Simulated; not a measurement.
**C2F4: harmonic frequencies at the relaxed geometry**

At which frequencies does C2F4 vibrate? The task is harmonic frequencies at the relaxed geometry, for C2F4. SMILES: FC(F)=C(F)F.

Program: an electronic-structure code, driven from Python. Level of theory: PBE/def2-SVP. These are calculated values, not measurements.

## (1) Starting point

Bond lengths: F1–C2 1.350 Å, C2–F3 1.350 Å, C2–C4 1.333 Å, C4–F5 1.350 Å, C4–F6 1.350 Å. Angles: F1–C2–F3 119.8°, F1–C2–C4 120.1°, F3–C2–C4 120.1°, C2–C4–F5 120.1°, C2–C4–F6 120.1°, F5–C4–F6 119.8°.

No structure file is read: the coordinates are typed or built in the script.

## (2) The script

freq.py

```python
# -*- coding: utf-8 -*-
"""Harmonic frequencies of C2F4 at its relaxed geometry."""

import itertools

import dft
from ase.data import atomic_numbers, covalent_radii
import numpy as np


def main():
    geometry = (
        dft.Crystal.molecule()
        .atom("F", (-1.3032, -0.0006, 1.2131))
        .atom("C", (-0.6658, -0.0217, 0.0233))
        .atom("F", (-1.3819, -0.0868, -1.1193))
        .atom("C", (0.6658, 0.0217, -0.0233))
        .atom("F", (1.3032, 0.0006, -1.2131))
        .atom("F", (1.3819, 0.0868, 1.1193))
    )

    base = (
        geometry.calculation()
        .basis(gaussian="def2-SVP")
        .functional("PBE")
    )
    symbols = [site.symbol for site in geometry.cartesian_sites]
    start = np.array([site.position_ang for site in geometry.cartesian_sites], dtype=float)
    summary = base.relax(force_tolerance=0.003, max_steps=100).run().report
    end = np.array(summary["positions_ang"])

    # pairs closer than 1.2 times the sum of covalent radii, before or after
    radius = [covalent_radii[atomic_numbers[s]] for s in symbols]
    span = lambda where, i, j: np.linalg.norm(where[i] - where[j])
    bonded = [(i, j) for i, j in itertools.combinations(range(len(symbols)), 2) if min(span(start, i, j), span(end, i, j)) < 1.2 * (radius[i] + radius[j])]
    print("pair        before    after (A)")
    for i, j in bonded:
        print(f"{symbols[i]}{i}-{symbols[j]}{j}".ljust(10), f"{span(start, i, j):8.4f} {span(end, i, j):8.4f}")

    # frequencies need a stationary point, so they are taken at the relaxed geometry
    minimum = dft.Crystal.molecule()
    for symbol, place in zip(symbols, end):
        minimum = minimum.atom(symbol, place.tolist())
    vibrating = (
        minimum.calculation()
        .basis(gaussian="def2-SVP")
        .functional("PBE")
        .phonons(temperatures=(298.15, 498.15, 100))
    )
    vib = vibrating.run().report["vibrations"]
    sums = vib["harmonic_sums"]
    modes = [m["omega_inv_cm"] for m in sums["modes_at_gamma"] if m["rigid_motion"] == "no"]
    for number, w in enumerate(modes, start=1):
        print(f"mode {number:2d} {w:9.1f} 1/cm {w / 8065.544 * 1000:8.2f} meV")
    print("imaginary modes:", sum(w < 0 for w in modes), " zero-point energy:", round(sums["zero_point_energy_ev"], 4), "eV")
    print("T (K)   F_vib (eV)   S_vib (meV/K)   C_vib (meV/K)")
    for row in zip(sums["temperatures_k"], sums["vibrational_free_energy_ev"], vib["entropy_ev_per_k"], vib["heat_capacity_ev_per_k"]):
        print(f"{row[0]:6.1f} {row[1]:11.4f} {1000 * row[2]:13.4f} {1000 * row[3]:15.4f}")


if __name__ == "__main__":
    main()
```

## (3) The calls as engine input

The engine receives this input (first run):

```yaml
crystal:
  periodic: [false, false, false]
  atoms:
    - { symbol: F, position_ang: [-1.3032, -0.0006, 1.2131] }
    - { symbol: C, position_ang: [-0.6658, -0.0217, 0.0233] }
    - { symbol: F, position_ang: [-1.3819, -0.0868, -1.1193] }
    - { symbol: C, position_ang: [0.6658, 0.0217, -0.0233] }
    - { symbol: F, position_ang: [1.3032, 0.0006, -1.2131] }
    - { symbol: F, position_ang: [1.3819, 0.0868, 1.1193] }
basis:
  gaussian:
    orbitals: def2-SVP
hamiltonian:
  xc: pbe
relax:
  f_tol: 0.003
  max_steps: 100
```

## (4) The run

Command:

```bash
> python freq.py
```

Output:

```text
pair        before    after (A)
F0-C1        1.3499   1.3246
C1-F2        1.3500   1.3246
C1-C3        1.3331   1.3446
C3-F4        1.3499   1.3246
C3-F5        1.3500   1.3246
mode  1     188.5 1/cm    23.37 meV
mode  2     200.3 1/cm    24.83 meV
mode  3     388.9 1/cm    48.22 meV
mode  4     403.0 1/cm    49.97 meV
mode  5     478.3 1/cm    59.30 meV
mode  6     532.3 1/cm    66.00 meV
mode  7     544.8 1/cm    67.55 meV
mode  8     784.0 1/cm    97.20 meV
mode  9    1179.4 1/cm   146.22 meV
mode 10    1329.9 1/cm   164.89 meV
mode 11    1336.4 1/cm   165.69 meV
mode 12    1858.4 1/cm   230.41 meV
imaginary modes: 0  zero-point energy: 0.5718 eV
T (K)   F_vib (eV)   S_vib (meV/K)   C_vib (meV/K)
 298.1      0.5306        0.3684          0.4971
 398.1      0.4857        0.5288          0.6118
 498.1      0.4253        0.6757          0.6988
```

It took 10 s on 1 thread of Intel Xeon 6975P-C (Granite Rapids), shared host; peak memory 0.2 GiB.

## (5) What changed from run to run

The engine's inputs for the other runs:

Run 2, against run 1:

```diff
@@ -4,6 +4,6 @@
-    - { symbol: F, position_ang: [-1.3032, -0.0006, 1.2131] }
-    - { symbol: C, position_ang: [-0.6658, -0.0217, 0.0233] }
-    - { symbol: F, position_ang: [-1.3819, -0.0868, -1.1193] }
-    - { symbol: C, position_ang: [0.6658, 0.0217, -0.0233] }
-    - { symbol: F, position_ang: [1.3032, 0.0006, -1.2131] }
-    - { symbol: F, position_ang: [1.3819, 0.0868, 1.1193] }
+    - { symbol: F, position_ang: [-1.3569619927240144, -0.0044417958464003, 1.1567622356903806] }
+    - { symbol: C, position_ang: [-0.671524888876552, -0.021861099430978637, 0.023465933833781153] }
+    - { symbol: F, position_ang: [-1.4317292169606384, -0.08634266235853107, -1.059319082048142] }
+    - { symbol: C, position_ang: [0.6715248889080583, 0.021861099317628422, -0.02346593381682986] }
+    - { symbol: F, position_ang: [1.3569619926811318, 0.004441795821616584, -1.1567622357774137] }
+    - { symbol: F, position_ang: [1.4317292169720148, 0.08634266249666499, 1.0593190821182237] }
@@ -15,3 +15,5 @@
-relax:
-  f_tol: 0.003
-  max_steps: 100
+phonons:
+  temperatures:
+    t_min: 298.15
+    t_max: 498.15
+    t_step: 100.0
```

Lines on the test bed's own set-up are left out of the output.

A comment line of the script is reworded here; the code is as run.

## (6) What each run gave

One row for each of the 2 runs:

```
run  kind of run  energy from run 2 (eV)  SCF cycles in all  CPU time (s)
  1   relaxation                  0.0000                 59           5.4
  2      phonons                  0.0000                 57           4.7
```

## (7) The relaxation of run 1, step by step

The steps of the relaxation:

| step | energy from step 1 (eV) | largest force component (eV/Å) |
| --- | --- | --- |
| 1 | 0.0000 | 1.4097 |
| 2 | -0.1391 | 0.6591 |
| 3 | -0.1778 | 0.0621 |
| 4 | -0.1780 | 0.0063 |
| 5 | -0.1780 | 0.0011 |

Step 1 is the start.

Before: Bond lengths: F1–C2 1.350 Å, C2–F3 1.350 Å, C2–C4 1.333 Å, C4–F5 1.350 Å, C4–F6 1.350 Å. Angles: F1–C2–F3 119.8°, F1–C2–C4 120.1°, F3–C2–C4 120.1°, C2–C4–F5 120.1°, C2–C4–F6 120.1°, F5–C4–F6 119.8°.

After: Bond lengths: F1–C2 1.325 Å, C2–F3 1.325 Å, C2–C4 1.345 Å, C4–F5 1.325 Å, C4–F6 1.325 Å. Angles: F1–C2–F3 113.8°, F1–C2–C4 123.1°, F3–C2–C4 123.1°, C2–C4–F5 123.1°, C2–C4–F6 123.1°, F5–C4–F6 113.8°.

## (8) Vibrations

Frequencies (cm⁻¹; negative: imaginary): 189, 200, 389, 403, 478, 532, 545, 784, 1179, 1330, 1336, 1858.

## (9) What came out

```
                             quantity        value
                        runs compared            2
     moves of the relaxation of run 1            4
               energy gained in run 1     0.178 eV
last largest force component of run 1  0.0011 eV/Å
                    highest frequency    1858 cm⁻¹
                      imaginary modes            0
                    zero-point energy     0.572 eV
```

In words: Run 1: The relaxation took 4 moves; the largest shift is 0.078 Å. All frequencies are real, so the geometry is a minimum. The values are harmonic; measured fundamentals also hold anharmonic shifts, mostly downward for stretches. The frequencies are harmonic and unscaled, in a modest basis. The result belongs to the one conformer reached from this start, and soft torsions count as harmonic oscillators.
